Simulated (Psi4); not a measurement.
# HF/STO-3G run of C2H8Si (dimethylsilane), part 2 of 2

Psi4 1.11.

**3. The distorted shape at the same level**

The input, c2h8si.xyz:

```xyz
11
C2H8Si
C     -0.926435     0.425019    -1.335867
Si    -0.185435    -1.195381    -0.762267
C      1.470365    -0.934481     0.071033
H     -1.892035     0.264719    -1.820767
H     -0.267935     0.922419    -2.052467
H     -1.204900     1.644900     0.182100
H     -0.016135    -2.106381    -1.930767
H     -1.121335    -1.861481     0.188633
H      2.181965    -0.466981    -0.614267
H      1.896365    -1.884181     0.402733
H      1.368565    -0.286981     0.945633
```

The input, run.py:

```python
import psi4

psi4.set_memory('1600 MB')
psi4.set_num_threads(1)
psi4.core.set_output_file('c2h8si.out', False)

with open('c2h8si.xyz') as f:
    atoms = ''.join(f.readlines()[2:])
mol = psi4.geometry('0 1\n' + atoms + 'symmetry c1\nno_reorient\nno_com')

psi4.set_options({
    'basis': 'STO-3G',
    'reference': 'rhf',
    'puream': True,
    'e_convergence': 1e-09,
    'd_convergence': 1e-08,
    'scf_type': 'pk',
})

E, wfn = psi4.energy('scf', molecule=mol, return_wfn=True)
psi4.oeprop(wfn, 'MULLIKEN_CHARGES', 'WIBERG_LOWDIN_INDICES', 'MAYER_INDICES', title='SCF')
print(f'total energy {E:.8f} hartree = {E * 27.211386:.5f} eV')
```

Started as:

```console
$ python run.py
```

c2h8si.out:

```text
=> Loading Basis Set <=

    Name: STO-3G
    Role: ORBITAL
    Keyword: BASIS

         ---------------------------------------------------------
                                   SCF
                              RHF Reference
                        1 Threads,   1525 MiB Core
         ---------------------------------------------------------

  ==> Geometry <==

    Molecular point group: c1
    Full point group: C1

    Geometry (in Angstrom), charge = 0, multiplicity = 1:

       Center              X                  Y                   Z               Mass
    ------------   -----------------  -----------------  -----------------  -----------------
         C           -0.926435000000     0.425019000000    -1.335867000000    12.000000000000
         SI          -0.185435000000    -1.195381000000    -0.762267000000    27.976926534650
         C            1.470365000000    -0.934481000000     0.071033000000    12.000000000000
         H           -1.892035000000     0.264719000000    -1.820767000000     1.007825032230
         H           -0.267935000000     0.922419000000    -2.052467000000     1.007825032230
         H           -1.204900000000     1.644900000000     0.182100000000     1.007825032230
         H           -0.016135000000    -2.106381000000    -1.930767000000     1.007825032230
         H           -1.121335000000    -1.861481000000     0.188633000000     1.007825032230
         H            2.181965000000    -0.466981000000    -0.614267000000     1.007825032230
         H            1.896365000000    -1.884181000000     0.402733000000     1.007825032230
         H            1.368565000000    -0.286981000000     0.945633000000     1.007825032230

  Running in c1 symmetry.

  Rotational constants: A =      0.18801  B =      0.17459  C =      0.10598 [cm^-1]
  Rotational constants: A =   5636.41951  B =   5234.07158  C =   3177.31673 [MHz]
  Nuclear repulsion =  111.857844306920271

  Charge       = 0
  Multiplicity = 1
  Electrons    = 34
  Nalpha       = 17
  Nbeta        = 17

  ==> Algorithm <==

  SCF Algorithm Type is PK.
  DIIS enabled.
  MOM disabled.
  Fractional occupation disabled.
  Guess Type is SAD.
  Energy threshold   = 1.00e-09
  Density threshold  = 1.00e-08
  Integral threshold = 1.00e-12

  ==> Primary Basis <==

  Basis Set: STO-3G
    Blend: STO-3G
    Number of shells: 19
    Number of basis functions: 27
    Number of Cartesian functions: 27
    Spherical Harmonics?: true
    Max angular momentum: 1

  ==> Integral Setup <==

  Using in-core PK algorithm.
   Calculation information:
      Number of atoms:                  11
      Number of AO shells:              19
      Number of primitives:             57
      Number of atomic orbitals:        27
      Number of basis functions:        27

      Integral cutoff                 1.00e-12
      Number of threads:                 1

  Performing in-core PK
  Using 143262 doubles for integral storage.
  We computed 17561 shell quartets total.
  Whereas there are 18145 unique shell quartets.

  ==> DiskJK: Disk-Based J/K Matrices <==

    J tasked:                  Yes
    K tasked:                  Yes
    wK tasked:                  No
    Memory [MiB]:             1144
    Schwarz Cutoff:          1E-12

  Minimum eigenvalue in the overlap matrix is 2.3166396527E-01.
  Reciprocal condition number of the overlap matrix is 1.0027899064E-01.
    Using symmetric orthogonalization.

  ==> Pre-Iterations <==

  SCF Guess: Superposition of Atomic Densities via on-the-fly atomic UHF (no occupation information).

   -------------------------
    Irrep   Nso     Nmo
   -------------------------
     A         27      27
   -------------------------
    Total      27      27
   -------------------------

  ==> Iterations <==

                        Total Energy        Delta E     RMS |[F,P]|

   @RHF iter SAD:  -361.58188858681166   -3.61582e+02   0.00000e+00
   @RHF iter   1:  -364.86940648047579   -3.28752e+00   3.81603e-03 ADIIS/DIIS
   @RHF iter   2:  -364.87759175020841   -8.18527e-03   1.54561e-03 ADIIS/DIIS
   @RHF iter   3:  -364.87891090116045   -1.31915e-03   4.94387e-04 ADIIS/DIIS
   @RHF iter   4:  -364.87905971974948   -1.48819e-04   4.42323e-05 DIIS
   @RHF iter   5:  -364.87906148968358   -1.76993e-06   6.28165e-06 DIIS
   @RHF iter   6:  -364.87906154718581   -5.75022e-08   1.84300e-06 DIIS
   @RHF iter   7:  -364.87906155293251   -5.74670e-09   6.31018e-07 DIIS
   @RHF iter   8:  -364.87906155364294   -7.10429e-10   1.25604e-07 DIIS
   @RHF iter   9:  -364.87906155366977   -2.68301e-11   1.60686e-08 DIIS
   @RHF iter  10:  -364.87906155367051   -7.38964e-13   2.06201e-09 DIIS
  Energy and wave function converged.

  ==> Post-Iterations <==

    Orbital Energies [Eh]
    ---------------------

    Doubly Occupied:

       1A    -67.989795     2A    -11.008398     3A    -10.990735
       4A     -5.968198     5A     -3.993798     6A     -3.993485
       7A     -3.993343     8A     -0.904539     9A     -0.857438
      10A     -0.636911    11A     -0.531363    12A     -0.520602
      13A     -0.510874    14A     -0.422566    15A     -0.397018
      16A     -0.386730    17A     -0.285061

    Virtual:

      18A      0.217834    19A      0.513562    20A      0.533235
      21A      0.541018    22A      0.559224    23A      0.722326
      24A      0.736003    25A      0.742060    26A      0.751278
      27A      0.760214

    Final Occupation by Irrep:
              A
    DOCC [    17 ]
    NA   [    17 ]
    NB   [    17 ]

  @RHF Final Energy:  -364.87906155367051

   => Energetics <=

    Nuclear Repulsion Energy =            111.8578443069202706
    One-Electron Energy =                -726.6921037017123126
    Two-Electron Energy =                 249.9551978411215600
    Total Energy =                       -364.8790615536705104

Computation Completed

Properties will be evaluated at   0.000000,   0.000000,   0.000000 [a0]

Properties computed using the SCF density matrix

 Multipole Moments:

 ------------------------------------------------------------------------------------
     Multipole            Electronic (a.u.)      Nuclear  (a.u.)        Total (a.u.)
 ------------------------------------------------------------------------------------

 L = 1.  Multiply by 2.5417464519 to convert [e a0] to [Debye]
 Dipole X            :         -2.9611993            3.0463236            0.0851243
 Dipole Y            :         44.3788385          -44.5334238           -0.1545854
 Dipole Z            :         43.1760283          -43.3879437           -0.2119154
 Magnitude           :                                                    0.2757733

 ------------------------------------------------------------------------------------

	total time  =          0 seconds =       0.00 minutes

Properties will be evaluated at   0.000000,   0.000000,   0.000000 [a0]

Properties computed using the SCF density matrix

  Mulliken Charges: (a.u.)
   Center  Symbol    Alpha    Beta     Spin     Total
       1     C     3.13449  3.13449  0.00000 -0.26897
       2    SI     6.61613  6.61613  0.00000  0.76773
       3     C     3.18254  3.18254  0.00000 -0.36508
       4     H     0.47373  0.47373  0.00000  0.05254
       5     H     0.47456  0.47456  0.00000  0.05089
       6     H     0.53146  0.53146  0.00000 -0.06291
       7     H     0.58194  0.58194  0.00000 -0.16388
       8     H     0.58287  0.58287  0.00000 -0.16575
       9     H     0.47501  0.47501  0.00000  0.04997
      10     H     0.47412  0.47412  0.00000  0.05176
      11     H     0.47315  0.47315  0.00000  0.05370

   Total alpha = 17.00000, Total beta = 17.00000, Total charge =  0.00000

  Mayer Bond Indices:

  Irrep: 1 Size: 11 x 11

                 1                   2                   3                   4                   5

    1     0.00000000000000     0.90250465562002     0.01474690042703     0.97886911691275     0.97924046241976
    2     0.90250465562002     0.00000000000000     0.91422648622140     0.00609745094170     0.00586443544024
    3     0.01474690042703     0.91422648622140     0.00000000000000     0.00426935401430     0.00035667878901
    4     0.97886911691275     0.00609745094170     0.00426935401430     0.00000000000000     0.00270421990741
    5     0.97924046241976     0.00586443544024     0.00035667878901     0.00270421990741     0.00000000000000
    6     0.95580874796990     0.01329599542624     0.00092652666187     0.00453660359170     0.00463047383918
    7     0.01264513719527     0.91141481319819     0.01425085761088     0.00003934358468     0.00005552923654
    8     0.01410582207086     0.92023645682282     0.01348415739783     0.00030304602705     0.00449182012190
    9     0.00032302010233     0.00415425310018     0.98543109656972    -0.00000075380991     0.00004939004064
   10     0.00426722249624     0.00455727222055     0.98494476616169     0.00042194355220     0.00000147324761
   11     0.00032124598095     0.00415017217605     0.98511088285118    -0.00000085214317     0.00001585676336

                 6                   7                   8                   9                  10

    1     0.95580874796990     0.01264513719527     0.01410582207086     0.00032302010233     0.00426722249624
    2     0.01329599542624     0.91141481319819     0.92023645682282     0.00415425310018     0.00455727222055
    3     0.00092652666187     0.01425085761088     0.01348415739783     0.98543109656972     0.98494476616169
    4     0.00453660359170     0.00003934358468     0.00030304602705    -0.00000075380991     0.00042194355220
    5     0.00463047383918     0.00005552923654     0.00449182012190     0.00004939004064     0.00000147324761
    6     0.00000000000000     0.01579367123290     0.00085060728489     0.00006042486820     0.00000240111368
    7     0.01579367123290     0.00000000000000     0.01391119577230     0.00032140602571     0.00023422952948
    8     0.00085060728489     0.01391119577230     0.00000000000000     0.00454095977601     0.00028992798681
    9     0.00006042486820     0.00032140602571     0.00454095977601     0.00000000000000     0.00131609137902
   10     0.00000240111368     0.00023422952948     0.00028992798681     0.00131609137902     0.00000000000000
   11     0.00013656336267     0.00447658330408     0.00031369686223     0.00130700555761     0.00128526628952

                11

    1     0.00032124598095
    2     0.00415017217605
    3     0.98511088285118
    4    -0.00000085214317
    5     0.00001585676336
    6     0.00013656336267
    7     0.00447658330408
    8     0.00031369686223
    9     0.00130700555761
   10     0.00128526628952
   11     0.00000000000000

  Atomic Valences:

 #  #
 Irrep: 1
      1:    3.862832331195114
      2:    3.686501991167388
      3:    3.917747706704912
      4:    0.997239472578701
      5:    0.997410339805652
      6:    0.996042015351242
      7:    0.973142766690040
      8:    0.972527690122694
      9:    0.997502893609493
     10:    0.997320593976794
     11:    0.997116421004474

  Wiberg Bond Indices using Orthogonal Lowdin Orbitals:

  Irrep: 1 Size: 11 x 11

                 1                   2                   3                   4                   5

    1     0.00000000000000     0.94802444402084     0.01022050604807     0.98985388536220     0.99018551798524
    2     0.94802444402084     0.00000000000000     0.95159944080154     0.00211902107761     0.00178691741898
    3     0.01022050604807     0.95159944080154     0.00000000000000     0.00445417171058     0.00052473359817
    4     0.98985388536220     0.00211902107761     0.00445417171058     0.00000000000000     0.00004803535903
    5     0.99018551798524     0.00178691741898     0.00052473359817     0.00004803535903     0.00000000000000
    6     0.96413392756927     0.00928629892961     0.00111256530305     0.00211676963964     0.00218205188063
    7     0.00685468017432     0.92860684270133     0.00844845704059     0.00011500494283     0.00013949722655
    8     0.00847215796435     0.93670780340593     0.00797128058432     0.00043144353786     0.00455716633865
    9     0.00046851517655     0.00182677456355     0.99132096031875     0.00000163284971     0.00003320829654
   10     0.00451601605459     0.00232506958124     0.99084763295742     0.00025701241748     0.00000000265208
   11     0.00047548466813     0.00190729997931     0.99110524534701     0.00000206755116     0.00000780975868

                 6                   7                   8                   9                  10

    1     0.96413392756927     0.00685468017432     0.00847215796435     0.00046851517655     0.00451601605459
    2     0.00928629892961     0.92860684270133     0.93670780340593     0.00182677456355     0.00232506958124
    3     0.00111256530305     0.00844845704059     0.00797128058432     0.99132096031875     0.99084763295742
    4     0.00211676963964     0.00011500494283     0.00043144353786     0.00000163284971     0.00025701241748
    5     0.00218205188063     0.00013949722655     0.00455716633865     0.00003320829654     0.00000000265208
    6     0.00000000000000     0.01575399776093     0.00098481261926     0.00004096582599     0.00000781019728
    7     0.01575399776093     0.00000000000000     0.00729076391957     0.00043770107787     0.00033623840702
    8     0.00098481261926     0.00729076391957     0.00000000000000     0.00465270235180     0.00040042787002
    9     0.00004096582599     0.00043770107787     0.00465270235180     0.00000000000000     0.00030670349045
   10     0.00000781019728     0.00033623840702     0.00040042787002     0.00030670349045     0.00000000000000
   11     0.00010464094495     0.00458465990912     0.00042813638457     0.00030665118646     0.00032156003459

                11

    1     0.00047548466813
    2     0.00190729997931
    3     0.99110524534701
    4     0.00000206755116
    5     0.00000780975868
    6     0.00010464094495
    7     0.00458465990912
    8     0.00042813638457
    9     0.00030665118646
   10     0.00032156003459
   11     0.00000000000000

  Atomic Valences:

 #  #
 Irrep: 1
      1:    3.923205135023544
      2:    3.784189912479934
      3:    3.957604993709498
      4:    0.999399044448102
      5:    0.999464940514535
      6:    0.995723840670615
      7:    0.972567843160119
      8:    0.971896694976335
      9:    0.999395815137671
     10:    0.999318473662169
     11:    0.999243555763980
```

The script printed:

```text
total energy -364.87906155 hartree = -9928.86499 eV
```

It took 1.1 s on 1 thread of AMD EPYC 9R45 (Zen 5), shared host; peak memory 0.18 GiB.

**4. What came out**

What follows sums up all 2 parts.

At HF/STO-3G:

| quantity | value |
| --- | --- |
| first shape: total energy | -365.10160 Eh |
| first shape: dipole moment | 0.16 D |
| first shape: HOMO energy | -10.38 eV |
| first shape: LUMO energy | 14.12 eV |
| first shape: HOMO–LUMO gap | 24.50 eV |
| distorted shape: total energy | -364.87906 Eh |
| distorted shape: dipole moment | 0.70 D |
| distorted shape: HOMO energy | -7.76 eV |
| distorted shape: LUMO energy | 5.93 eV |
| distorted shape: HOMO–LUMO gap | 13.68 eV |
| energy change with the C1–H6 bond stretched from 1.093 to 1.967 Å | 6.056 eV |

What this shows: With the C1–H6 bond stretched from 1.093 to 1.967 Å the energy rises by 6.06 eV (584 kJ/mol). The first shape isn't relaxed at this level, so the change isn't measured from a minimum. A restricted reference can't describe the breaking bond well at this length. The minimal basis adds a large error of its own. Mulliken charges (distorted shape) run from -0.37 on C3 to +0.77 on Si2; they depend strongly on the basis.
